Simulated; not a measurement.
```yaml
crystal:
  periodic: [false, false, false]
  atoms:
    - {symbol: C, position_ang: [-0.126829, 1.195217, 1.545031]}
    - {symbol: C, position_ang: [0.472162, 0.512819, 0.764172]}
    - {symbol: O, position_ang: [1.127390, -0.225233, -0.079015]}
    - {symbol: C, position_ang: [0.374673, -0.867101, -1.066339]}
    - {symbol: N, position_ang: [-0.855125, -0.817037, -1.236756]}
    - {symbol: H, position_ang: [-0.632197, 1.807642, 2.252101]}
    - {symbol: H, position_ang: [1.056796, -1.438887, -1.686144]}
    - {symbol: H, position_ang: [-1.324768, -0.224519, -0.548950]}
basis:
  gaussian: {orbitals: "6-311G**", final_grid: {core_spheres: 20, valence_spheres: 16, degree: 47}, nuclear_model: gaussian}
hamiltonian: {xc: {name: wB97X}}
output: {forces: true}
```

```sh
$ dft run in.yaml --threads 2 --pin off --events-out ev --progress --plain --max-ram 4352MiB
```

Question: How does the program answer? (Best estimate.)

Answer: The calculation gave: The input was rejected before any iteration.
```
Error: <dir> can't be read: No such file or directory (os error 2)
```
